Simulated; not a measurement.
Molecule: butyl(trichloro)silane, C$_{4}$H$_{9}$Cl$_{3}$Si, net charge 0, singlet state. 
Structure (B3LYP-D3(BJ)/def2-TZVP minimum search):
```
C
H 1 1.0937
H 1 1.0937 2 106.24
C 1 1.5279 2 109.27 3 -117.77
H 4 1.0946 1 109.10 2 -64.25
H 4 1.0946 5 106.22 1 117.48
C 4 1.5255 5 109.74 6 118.56
H 7 1.0912 4 111.37 5 -58.18
H 7 1.0925 8 107.77 4 122.07
H 7 1.0925 8 107.77 9 115.86
C 1 1.5328 2 109.59 3 118.32
H 11 1.0947 1 110.66 2 62.99
H 11 1.0947 12 106.49 1 -120.33
Si 11 1.8516 12 106.97 13 -114.12
Cl 14 2.0511 11 110.51 12 56.90
Cl 14 2.0525 11 110.76 12 176.93
Cl 14 2.0525 11 110.76 12 -63.14
```


Property: enthalpy of formation at 298 K (from the atomisation energy, B3LYP-D3(BJ)/def2-TZVP harmonic zero-point and thermal terms from the program, and the atoms' enthalpies of formation in the G2/97 table, which holds older values for B and Si; no spin-orbit terms, and no core term in the frozen-core levels), in kJ/mol. Cores are frozen in the correlated levels unless marked. Open shells are spin-unrestricted. Spin-orbit coupling is left out. No relativistic terms. The coupled-cluster limit lacks core correlation, which all-electron functionals hold. CBS marks a two-point X^-3 extrapolation of the correlation energy; Hartree-Fock from the larger set. The bracket is a focal-point correction in the basis named.

| level | program | enthalpy of formation at 298 K (kJ/mol) |
|---|---|---|
| HF/STO-3G | unnamed code | -227.7 |
| HF/aug-cc-pV(Q+d)Z | unnamed code | 939.9 |

Question: What does RI-MP2/CBS(aug-cc-pV(T+d)Z,aug-cc-pV(Q+d)Z)+[CCSD(T)-MP2]/aug-cc-pV(T+d)Z give?

Answer: -639.6 kJ/mol, so HF/aug-cc-pV(Q+d)Z differs from it by 1579.5 kJ/mol.
